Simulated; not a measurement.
Reaction: C2H6O (ethanol, SMILES OCC) → C2H5 (SMILES [CH2]C, doublet) + HO (SMILES [OH], doublet) (the C-O bond breaks)
Each species at its own B3LYP-D3(BJ)/def2-TZVP minimum, one conformer.

Total energies in hartree. Radicals and triplets start from unrestricted determinants; spin-orbit coupling is neglected. Cores are frozen in correlated methods. No relativity.

```csv
species,HF/cc-pVTZ,CCSD(T)/cc-pVTZ,HF/cc-pVQZ,CCSD(T)/cc-pVQZ,CCSD(T)/cc-pVDZ,CCSDT(Q)/cc-pVDZ
"1: C2H6O (ethanol, SMILES CCO)",-154.14243,-154.79527,-154.15422,-154.84492,-154.62297,-154.62460
"2: C2H5 (SMILES [CH2]C, doublet)",-78.62785,-79.00245,-78.63306,-79.02569,-78.91562,-78.91668
"3: HO (SMILES [OH], doublet)",-75.41896,-75.63769,-75.42557,-75.66159,-75.55935,-75.55979
```

### Question
Work out the bond dissociation energy (0 K, harmonic B3LYP-D3(BJ) zero-point energies) in kcal/mol: take Hartree-Fock from cc-pVQZ, extrapolate the CCSD(T) correlation energy as X^-3 (X = 3, 4), and add CCSDT(Q) - CCSD(T) in cc-pVDZ. The further terms named in the bracket sum to -0.01214 hartree. 1 hartree = 627.51 kcal/mol.

### Answer

Species 1: correlation (64·(-0.69070) - 27·(-0.65284))/37 = -0.71833; step -0.00163; E1 = -154.15422 + (-0.71833) + (-0.00163) = -154.87418
Species 2: correlation (64·(-0.39263) - 27·(-0.37460))/37 = -0.40579; step -0.00106; E2 = -78.63306 + (-0.40579) + (-0.00106) = -79.03991
Species 3: correlation (64·(-0.23602) - 27·(-0.21873))/37 = -0.24864; step -0.00044; E3 = -75.42557 + (-0.24864) + (-0.00044) = -75.67465
-1·E1 +1·E2 +1·E3 -0.01214 = 0.14748 hartree = 92.5 kcal/mol.
